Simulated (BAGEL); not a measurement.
# ROHF/6-31G(d) (density fitting with qzvpp-jkfit, spherical functions) run of C2HF2O (SMILES O=[C]C(F)F)

Aim: the vertical doublet–quartet gap of C2HF2O at ROHF/6-31G* (density fitting with qzvpp-jkfit, spherical functions), from 2 runs. 

The results are computed with BAGEL 1.2.2.

4 further runs of the same task are left out: 2 that didn't finish, 2 set aside as unsound or not needed. Runs told in other sessions of the task aren't counted.

**1. The molecule**

The species is C2HF2O (6 atoms), meant as a doublet with charge 0. As SMILES, `O=[C]C(F)F`. The shape is that of a GFN2-xTB optimisation. This is one conformer, not always the lowest.

Bond lengths: O1–C2 1.179 Å, C2–C3 1.508 Å, C3–F4 1.355 Å, C3–F5 1.345 Å, C3–H6 1.106 Å. Angles: O1–C2–C3 130.9°, C2–C3–F4 113.0°, C2–C3–F5 111.6°, F4–C3–F5 106.7°, C2–C3–H6 108.3°, F4–C3–H6 108.7°, F5–C3–H6 108.4°.

**2. A single-point energy at ROHF/6-31G(d) (density fitting with qzvpp-jkfit, spherical functions)**

File calc.json:

```json
{ "bagel" : [

{
  "title" : "molecule",
  "basis" : "6-31gs.json",
  "df_basis" : "qzvpp-jkfit",
  "angstrom" : "true",
  "geometry" : [
    { "atom" : "O", "xyz" : [    0.874420,   -1.726950,    0.579190 ] },
    { "atom" : "C", "xyz" : [    0.910850,   -0.610640,    0.202210 ] },
    { "atom" : "C", "xyz" : [   -0.196900,    0.371530,   -0.083060 ] },
    { "atom" : "F", "xyz" : [   -1.316320,   -0.218130,   -0.568970 ] },
    { "atom" : "F", "xyz" : [    0.178190,    1.291610,   -0.988950 ] },
    { "atom" : "H", "xyz" : [   -0.450240,    0.892590,    0.859590 ] }
  ]
},
{ "title" : "rohf", "nopen" : 1 },
{ "title" : "print", "file" : "orbitals.molden", "orbitals" : "true" }

]}
```

The basis set 6-31G* is read from a file made from the Basis Set Exchange's data (not shown).

Run with:

```
$ BAGEL_NUM_THREADS=1 BAGEL calc.json > calc.out
```

What it wrote:

```text
* using 1 threads per process

  ===============================================================
  ===============================================================

  *** Geometry ***

  { "atom" : "O", "xyz" : [      1.652414,     -3.263463,      1.094510 ] },
  { "atom" : "C", "xyz" : [      1.721257,     -1.153942,      0.382122 ] },
  { "atom" : "C", "xyz" : [     -0.372087,      0.702090,     -0.156961 ] },
  { "atom" : "F", "xyz" : [     -2.487484,     -0.412206,     -1.075197 ] },
  { "atom" : "F", "xyz" : [      0.336730,      2.440789,     -1.868845 ] },
  { "atom" : "H", "xyz" : [     -0.850830,      1.686751,      1.624390 ] },

  Number of auxiliary basis functions:      399

  Since a DF basis is specified, we compute 2- and 3-index integrals:
    o Being stored without compression. Storage requirement is 0.017 GB

  Number of basis functions:       72
  Number of electrons      :       39

    * METHOD: MOLECULE                             0.13

  *** Open-shell HF ***

  === Nuclear Repulsion ===
   165.4371985482

      * DIIS with orbital gradients will be used.

  === ROHF iteration (6-31gs.json) ===
      0       -349.67168548          0.05747518           0.07
      1       -349.78725962          0.04968810           0.06
      2       -349.85454428          0.03916832           0.06
      3       -349.97871867          0.00254054           0.06
      4       -349.97947240          0.00142264           0.06
      5       -349.97999552          0.00054874           0.06
      6       -349.98021840          0.00031742           0.06
      7       -349.98033720          0.00016794           0.06
      8       -349.98039486          0.00008366           0.06
      9       -349.98042206          0.00004444           0.08
     10       -349.98043217          0.00002944           0.06
     11       -349.98043649          0.00002157           0.06
     12       -349.98043762          0.00001211           0.06
     13       -349.98043826          0.00000624           0.06
     14       -349.98043795          0.00000356           0.06
     15       -349.98043785          0.00000211           0.06
     16       -349.98043772          0.00000140           0.06
     17       -349.98043770          0.00000090           0.07
     18       -349.98043771          0.00000060           0.06
     19       -349.98043774          0.00000038           0.06
     20       -349.98043777          0.00000025           0.06
     21       -349.98043780          0.00000018           0.06
     22       -349.98043781          0.00000014           0.06
     23       -349.98043781          0.00000010           0.07
     24       -349.98043781          0.00000007           0.06
     25       -349.98043781          0.00000004           0.07
     26       -349.98043781          0.00000003           0.06
     27       -349.98043781          0.00000002           0.06
     28       -349.98043781          0.00000001           0.06
     29       -349.98043781          0.00000001           0.06
    * SCF iteration converged.

    * S^2 (ROHF) is 0.7500

    * Permanent dipole moment:
           (   -0.009703,    -0.663487,    -0.425802) a.u.

    * METHOD: ROHF                                 2.04

    * METHOD: PRINT                                0.01

  ===============================================================
```

Run time: 2.5 s. Hardware: 1 thread of Arm Neoverse V2, shared host; peak memory 0.083 GiB.

**3. The quartet**

Edit calc.json of step 2 so:

```diff
@@ -6,3 +6,3 @@
   "df_basis" : "qzvpp-jkfit",
-  "angstrom" : "true",
+  "angstrom" : true,
   "geometry" : [
@@ -16,4 +16,11 @@
 },
-{ "title" : "rohf", "nopen" : 1 },
-{ "title" : "print", "file" : "orbitals.molden", "orbitals" : "true" }
+{
+  "title" : "rohf",
+  "nopen" : 3
+},
+{
+  "title" : "print",
+  "file" : "orbitals.molden",
+  "orbitals" : true
+}
```

The basis set 6-31G* is read from a file made from the Basis Set Exchange's data (not shown).

Run with:

```
$ BAGEL_NUM_THREADS=1 BAGEL calc.json > calc.out
```

What it wrote:

```text
* using 1 threads per process

  ===============================================================
  ===============================================================

  *** Geometry ***

  { "atom" : "O", "xyz" : [      1.652414,     -3.263463,      1.094510 ] },
  { "atom" : "C", "xyz" : [      1.721257,     -1.153942,      0.382122 ] },
  { "atom" : "C", "xyz" : [     -0.372087,      0.702090,     -0.156961 ] },
  { "atom" : "F", "xyz" : [     -2.487484,     -0.412206,     -1.075197 ] },
  { "atom" : "F", "xyz" : [      0.336730,      2.440789,     -1.868845 ] },
  { "atom" : "H", "xyz" : [     -0.850830,      1.686751,      1.624390 ] },

  Number of auxiliary basis functions:      399

  Since a DF basis is specified, we compute 2- and 3-index integrals:
    o Being stored without compression. Storage requirement is 0.017 GB

  Number of basis functions:       72
  Number of electrons      :       39

    * METHOD: MOLECULE                             0.13

  *** Open-shell HF ***

  === Nuclear Repulsion ===
   165.4371985482

      * DIIS with orbital gradients will be used.

  === ROHF iteration (6-31gs.json) ===
      0       -349.34579578          0.05586646           0.06
      1       -349.43677055          0.05343361           0.06
      2       -349.50780252          0.04483144           0.06
      3       -349.71090954          0.00656405           0.06
      4       -349.73043002          0.00581277           0.06
      5       -349.75019578          0.00618921           0.06
      6       -349.75356125          0.00614356           0.06
      7       -349.75671765          0.00625653           0.06
      8       -349.75368377          0.00616183           0.06
      9       -349.75557177          0.00609501           0.06
     10       -349.77601332          0.00517505           0.07
     11       -349.80089485          0.00271527           0.07
     12       -349.80733253          0.00149762           0.06
     13       -349.80829876          0.00116499           0.07
     14       -349.80911355          0.00139010           0.06
     15       -349.80983653          0.00067137           0.06
     16       -349.81014171          0.00032832           0.06
     17       -349.81034884          0.00020300           0.06
     18       -349.81041246          0.00018025           0.06
     19       -349.81044628          0.00017515           0.06
     20       -349.81046955          0.00017362           0.06
     21       -349.81050199          0.00017166           0.06
     22       -349.81064851          0.00016497           0.06
     23       -349.81076575          0.00015323           0.06
     24       -349.81098964          0.00015840           0.06
     25       -349.81105392          0.00012136           0.06
     26       -349.81120370          0.00032190           0.06
     27       -349.81133577          0.00024639           0.06
     28       -349.81132636          0.00015826           0.06
     29       -349.81134230          0.00008268           0.06
     30       -349.81135987          0.00022345           0.06
     31       -349.81146065          0.00006789           0.06
     32       -349.81144642          0.00010829           0.06
     33       -349.81149051          0.00002811           0.06
     34       -349.81147913          0.00003293           0.06
     35       -349.81148547          0.00000807           0.06
     36       -349.81148358          0.00000627           0.06
     37       -349.81148325          0.00000597           0.06
     38       -349.81148306          0.00000502           0.06
     39       -349.81148304          0.00000461           0.06
     40       -349.81148312          0.00000421           0.06
     41       -349.81148327          0.00000510           0.07
     42       -349.81148336          0.00000343           0.06
     43       -349.81148357          0.00000239           0.07
     44       -349.81148357          0.00000227           0.06
     45       -349.81148361          0.00000066           0.06
     46       -349.81148357          0.00000050           0.06
     47       -349.81148354          0.00000029           0.07
     48       -349.81148357          0.00000010           0.06
     49       -349.81148355          0.00000006           0.06
     50       -349.81148355          0.00000004           0.06
     51       -349.81148355          0.00000003           0.06
     52       -349.81148354          0.00000002           0.06
     53       -349.81148354          0.00000002           0.06
     54       -349.81148354          0.00000002           0.06
     55       -349.81148354          0.00000002           0.07
     56       -349.81148354          0.00000002           0.07
     57       -349.81148354          0.00000003           0.06
     58       -349.81148354          0.00000002           0.08
     59       -349.81148354          0.00000002           0.07
     60       -349.81148354          0.00000000           0.06
    * SCF iteration converged.

    * S^2 (ROHF) is 3.7500

    * Permanent dipole moment:
           (   -0.303482,    -0.021883,    -0.654912) a.u.

    * METHOD: ROHF                                 4.01

    * METHOD: PRINT                                0.01

  ===============================================================
```

It took 4.5 s on 1 thread of Arm Neoverse V2, shared host; peak memory 0.084 GiB.

**4. What came out**

Level: ROHF/6-31G* (density fitting with qzvpp-jkfit, spherical functions).

| quantity | value |
| --- | --- |
| doublet: total energy | -349.98044 Eh |
| doublet: dipole moment | 2.00 D |
| doublet: ⟨S²⟩ | 0.750 |
| quartet: total energy | -349.81148 Eh |
| quartet: dipole moment | 1.84 D |
| quartet: ⟨S²⟩ | 3.750 |
| vertical energy of the quartet above the doublet | 4.597 eV |

**Reading.** At this shape the quartet lies 4.60 eV (106 kcal/mol) above the doublet.
